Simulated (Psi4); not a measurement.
# CCSD/6-311G(d) (density fitting, density fitting for correlation) run of COF2 (carbonyl fluoride)

What is the energy change on altering one bond length of COF2 (carbonyl fluoride) at CCSD/6-311G* (density fitting, density fitting for correlation)? 

The calculation is run with Psi4 1.11.

## 1. The structure to begin with

The species is COF2 (4 atoms), meant as a singlet with charge 0. SMILES: `O=C(F)F`. The shape is that of a GFN2-xTB optimisation.

Bond lengths: O1–C2 1.159 Å, C2–F3 1.317 Å, C2–F4 1.317 Å. Angles: O1–C2–F3 126.8°, O1–C2–F4 126.7°, F3–C2–F4 106.5°.

## 2. The energy at CCSD/6-311G(d) (density fitting, density fitting for correlation)

Contents of job.json:

```json
{
  "schema_name": "qcschema_input",
  "schema_version": 1,
  "molecule": {
    "schema_name": "qcschema_molecule",
    "schema_version": 2,
    "symbols": ["O", "C", "F", "F"],
    "geometry": [-2.35046025, -0.29731061, 0.29084775, -0.19371583, -0.02488769, 0.02437747, 1.60825142, -1.5559249, 0.7983526, 0.93592466, 1.87812321, -1.11357781],
    "molecular_charge": 0,
    "molecular_multiplicity": 1
  },
  "driver": "energy",
  "model": {
    "method": "ccsd",
    "basis": "6-311G*"
  },
  "keywords": {
    "scf_type": "df",
    "freeze_core": true,
    "cc_type": "df"
  }
}
```

Started as:

```bash
$ psi4 --qcschema job.json -n 1 --memory 1600MB
```

stdout:

```text
[...]
  Running in c1 symmetry.
[...]
  Nuclear repulsion =  120.047493594272012
[...]
  Multiplicity = 1
[...]
  Nalpha       = 16
  Nbeta        = 16
[...]
    Number of basis functions: 72
[...]
   @DF-RHF iter   1:  -311.56349824926980   -4.92487e-01   8.48658e-03 DIIS/ADIIS
[...]
   @DF-RHF iter  12:  -311.69882688524012   -7.95808e-13   5.22993e-09 DIIS
[...]
    Orbital Energies [Eh]
    ---------------------
    Doubly Occupied:
       1A    -26.382416     2A    -26.382200     3A    -20.620211
       4A    -11.534366     5A     -1.757324     6A     -1.677600
       7A     -1.491231     8A     -0.952718     9A     -0.861007
      10A     -0.812825    11A     -0.802619    12A     -0.720097
      13A     -0.707733    14A     -0.695741    15A     -0.581846
      16A     -0.560518
[...]
  @DF-RHF Final Energy:  -311.69882688524012
   => Energetics <=
    Nuclear Repulsion Energy =            120.0474935942720123
    One-Electron Energy =                -670.4117331715165164
    Two-Electron Energy =                 238.6654126920043382
    Total Energy =                       -311.6988268852401234
[...]
 Multipole Moments:
 ------------------------------------------------------------------------------------
     Multipole            Electronic (a.u.)      Nuclear  (a.u.)        Total (a.u.)
 ------------------------------------------------------------------------------------
 L = 1.  Multiply by 2.5417464519 to convert [e a0] to [Debye]
 Dipole X            :          1.5310948           -1.1490408            0.3820539
 Dipole Y            :          0.1928843           -0.1454939            0.0473904
 Dipole Z            :         -0.1888895            0.1423434           -0.0465461
 Magnitude           :                                                    0.3877855
[...]
      * MP2 total energy:                  -312.428055729445
[...]
      * CCSD total energy:                 -312.426730669999
[...]
```

The result, in JSON:

```text
{
 "driver": "energy",
 "model": {
  "method": "ccsd",
  "basis": "6-311G*"
 },
 "success": true,
 "return_result": -312.4267306699986,
 "properties": {
  "calcinfo_nbasis": 72,
  "calcinfo_nmo": 72,
  "calcinfo_nalpha": 16,
  "calcinfo_nbeta": 16,
  "calcinfo_natom": 4,
  "nuclear_repulsion_energy": 120.04749359427201,
  "return_energy": -312.4267306699986,
  "scf_one_electron_energy": -670.4117331715165,
  "scf_two_electron_energy": 238.66541269200434,
  "scf_dipole_moment": [0.38205393515640673, 0.04739037752962716, -0.046546147434092244],
  "scf_total_energy": -311.6988268852401,
  "scf_iterations": 12,
  "mp2_same_spin_correlation_energy": -0.20241139254685447,
  "mp2_opposite_spin_correlation_energy": -0.5268174516580624,
  "mp2_singles_energy": 0.0,
  "mp2_doubles_energy": -0.7292288442049168,
  "mp2_correlation_energy": -0.7292288442049168,
  "mp2_total_energy": -312.428055729445,
  "ccsd_same_spin_correlation_energy": -0.17706842217181792,
  "ccsd_opposite_spin_correlation_energy": -0.5508353625866865,
  "ccsd_singles_energy": 0.0,
  "ccsd_doubles_energy": -0.7279037847585045,
  "ccsd_correlation_energy": -0.7279037847585045,
  "ccsd_total_energy": -312.4267306699986,
  "ccsd_iterations": 15
 }
}
```

It took 4.8 s on 1 thread of Intel Xeon 6975P-C (Granite Rapids), shared host; peak memory 0.23 GiB.

## 3. The distorted shape at the same level

Contents of run.py:

```python
import psi4

psi4.set_memory('1600 MB')
psi4.set_num_threads(1)
psi4.set_output_file('cf2o.out', False)

molecule = psi4.geometry("""
O     -1.434509     0.004697     0.072002
C     -0.293209     0.148857    -0.069008
F      0.851050    -0.823360     0.422470
F      0.304571     1.155887    -0.671188
units angstrom
""")

psi4.set_options(dict(basis='6-311G*', scf_type='df', freeze_core=True, cc_type='df'))

result, w = psi4.energy('ccsd', return_wfn=True)
print(f'ccsd energy: {result:.10f} Eh')
```

Started as:

```bash
$ python run.py
```

cf2o.out:

```text
[...]
  Running in c1 symmetry.
[...]
  Nuclear repulsion =  112.849654251487948
[...]
  Multiplicity = 1
[...]
  Nalpha       = 16
  Nbeta        = 16
[...]
    Number of basis functions: 72
[...]
   @DF-RHF iter   1:  -311.49110670255448   -8.25739e-01   8.87250e-03 DIIS/ADIIS
[...]
   @DF-RHF iter  13:  -311.64959652150816   -1.04592e-11   9.96208e-09 DIIS
[...]
    Orbital Energies [Eh]
    ---------------------
    Doubly Occupied:
       1A    -26.412255     2A    -26.333304     3A    -20.660383
       4A    -11.561284     5A     -1.743650     6A     -1.589627
       7A     -1.517967     8A     -0.939125     9A     -0.824986
      10A     -0.801138    11A     -0.791560    12A     -0.698240
      13A     -0.678045    14A     -0.660932    15A     -0.609717
      16A     -0.575160
[...]
  @DF-RHF Final Energy:  -311.64959652150816
   => Energetics <=
    Nuclear Repulsion Energy =            112.8496542514879479
    One-Electron Energy =                -656.2037535093342058
    Two-Electron Energy =                 231.7045027363380427
    Total Energy =                       -311.6495965215081583
[...]
 Multipole Moments:
 ------------------------------------------------------------------------------------
     Multipole            Electronic (a.u.)      Nuclear  (a.u.)        Total (a.u.)
 ------------------------------------------------------------------------------------
 L = 1.  Multiply by 2.5417464519 to convert [e a0] to [Debye]
 Dipole X            :          1.2104707           -1.2256201           -0.0151495
 Dipole Y            :          0.4442790           -0.0804285            0.3638506
 Dipole Z            :         -0.3147216            0.1094514           -0.2052702
 Magnitude           :                                                    0.4180342
[...]
      * MP2 total energy:                  -312.397125321761
[...]
      * CCSD total energy:                 -312.392404969048
[...]
```

On the terminal:

```text
ccsd energy: -312.3924049690 Eh
```

Run time: 5.4 s. Hardware: 1 thread of Intel Xeon 6975P-C (Granite Rapids), shared host; peak memory 0.23 GiB.

## 4. Outcome

Level: CCSD/6-311G* (density fitting, density fitting for correlation), 4 core orbitals frozen.

| quantity | value |
| --- | --- |
| first shape: total energy | -312.42673 Eh |
| first shape: HOMO energy (Hartree–Fock orbitals) | -15.25 eV |
| first shape: LUMO energy (Hartree–Fock orbitals) | 4.51 eV |
| first shape: HOMO–LUMO gap (Hartree–Fock orbitals) | 19.76 eV |
| first shape: correlation energy (4 core orbitals frozen) | -727.9 mEh |
| first shape: T1 diagnostic | 0.014 |
| distorted shape: total energy | -312.39240 Eh |
| distorted shape: HOMO energy (Hartree–Fock orbitals) | -15.65 eV |
| distorted shape: LUMO energy (Hartree–Fock orbitals) | 3.50 eV |
| distorted shape: HOMO–LUMO gap (Hartree–Fock orbitals) | 19.16 eV |
| distorted shape: correlation energy (4 core orbitals frozen) | -742.8 mEh |
| distorted shape: T1 diagnostic | 0.016 |
| energy change with the C2–F3 bond stretched from 1.317 to 1.580 Å | 0.934 eV |

What this shows: With the C2–F3 bond stretched from 1.317 to 1.580 Å the energy rises by 0.93 eV (21.5 kcal/mol). The first shape isn't relaxed at this level, so the change isn't measured from a minimum.
